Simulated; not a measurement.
CH4, charge -1, doublet, at the geometry of the source list (a state made from the parent by changing its charge; the spin is typed, not shown lowest) (a gas-phase anion, which may not be bound at this level). Base run: the program with MP2/def2-SVP.

Here is a job for the program.
Input:
```yaml
crystal:
  periodic: [false, false, false]
  atoms:
    - {symbol: C, position_ang: [-0.00000000, -0.00000000, 0.00000000]}
    - {symbol: H, position_ang: [-0.70640000, -0.28200000, -0.76870000]}
    - {symbol: H, position_ang: [0.11510000, 1.07520000, 0.00700000]}
    - {symbol: H, position_ang: [-0.36470000, -0.32970000, 0.96310000]}
    - {symbol: H, position_ang: [0.95600000, -0.46350000, -0.20140000]}
basis:
  gaussian:
    orbitals: def2-SVP
total_charge: -1
magnetization: {spin_polarized: true, initial_magnetization: 1}
correlation: {method: mp2}
```

Variants of this job, named by their change:

```json
[
 {"change": "base", "basis functions": "34", "E (Eh)": "-40.16276", "MP2 correlation (Eh)": "-0.17701"},
 {"change": "basis = STO-3G", "basis functions": "9", "E (Eh)": "-39.08778", "MP2 correlation (Eh)": "-0.04303"},
 {"change": "basis = 6-31G", "basis functions": "17", "E (Eh)": "-40.04187", "MP2 correlation (Eh)": "-0.10941"},
 {"change": "basis = 3-21G", "basis functions": "17", "E (Eh)": "-39.79873", "MP2 correlation (Eh)": "-0.10846"},
 {"change": "basis = pcseg-1", "basis functions": "34", "E (Eh)": "-40.19844", "MP2 correlation (Eh)": "-0.17512"},
 {"change": "basis = cc-pVDZ", "basis functions": "34", "E (Eh)": "-40.18821", "MP2 correlation (Eh)": "-0.17826"},
 {"change": "basis = 6-31G**", "basis functions": "35", "E (Eh)": "-40.13308", "MP2 correlation (Eh)": "-0.18049"},
 {"change": "basis = def2-SVPD", "basis functions": "52", "E (Eh)": "-40.25001", "MP2 correlation (Eh)": "-0.18112"},
 {"change": "basis = def2-TZVPD", "basis functions": "73", "E (Eh)": "-40.33573", "MP2 correlation (Eh)": "-0.19907"},
 {"change": "basis = cc-pVTZ", "basis functions": "86", "E (Eh)": "-40.28860", "MP2 correlation (Eh)": "-0.21607"},
 {"change": "basis = cc-pVQZ", "basis functions": "175", "E (Eh)": "-40.32841", "MP2 correlation (Eh)": "-0.22585"},
 {"change": "basis = def2-QZVP", "basis functions": "177", "E (Eh)": "-40.33477", "MP2 correlation (Eh)": "-0.22502"},
 {"change": "basis = def2-QZVPP", "basis functions": "177", "E (Eh)": "-40.33477", "MP2 correlation (Eh)": "-0.22502"}
]
```

Totals compare only among sets that treat the same electrons; sets with core potentials leave the core out.

A gas-phase anion may not be bound at this level; its values then depend on the basis.
